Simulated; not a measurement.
Candidate structures of ZrO2, relaxed level by level: ZrO2 (P2₁/c, No. 14); ZrO2 (P4₂/mnm, No. 136, 6 atoms in the cell; start mp-775909; a measured phase of this formula has another space group); ZrO2 (P4₂/nmc, No. 137; high-temperature phase); ZrO2 (Pnma, No. 62, 12 atoms in the cell; start mp-755089; a measured phase of this formula has another space group); ZrO2 (model structure, started from the cotunnite type, Pnma, No. 62, 12 atoms in the cell); fluorite ZrO2 (high-temperature phase). Levels: r²SCAN (plane waves, PAW).

Which structure has the lowest energy at each level, and how far above it lie the others?

Lowest: r²SCAN, ZrO2 (P2₁/c, No. 14). Energies above the lowest of these candidates, meV/atom:

| structure | r²SCAN |
|---|---|
| ZrO2 (P2₁/c, No. 14) | 0 |
| ZrO2 (P4₂/nmc, No. 137; high-temperature phase) | 27 |
| ZrO2 (Pnma, No. 62, 12 atoms in the cell; start mp-755089; a measured phase of this formula has another space group) | 27 |
| fluorite ZrO2 (high-temperature phase) | 56 |
| ZrO2 (P4₂/mnm, No. 136, 6 atoms in the cell; start mp-775909; a measured phase of this formula has another space group) | 62 |
| ZrO2 (model structure, started from the cotunnite type, Pnma, No. 62, 12 atoms in the cell) | 89 |

Fluorite ZrO2 was built from the CaF2 prototype. Started from a measured cell: ZrO2 (P2₁/c, No. 14); ZrO2 (P4₂/nmc, No. 137; high-temperature phase).

Static-lattice energies; unlike cells have unlike k meshes, which leaves some meV/atom of uncertainty, and other structures than these can lie lower.

Note: symmetry holds the high-temperature phases in the static calculation, where they need not be minima. Note: the relaxations could not lower a start's symmetry, so a cell can be a saddle point above a distorted one.

A model structure was made by putting elements into a prototype or built by hand; it is no filed structure, need not be a known phase, and can be a saddle point held by its symmetry.

A start named mp-… is a Materials Project structure, which need not be a measured phase.
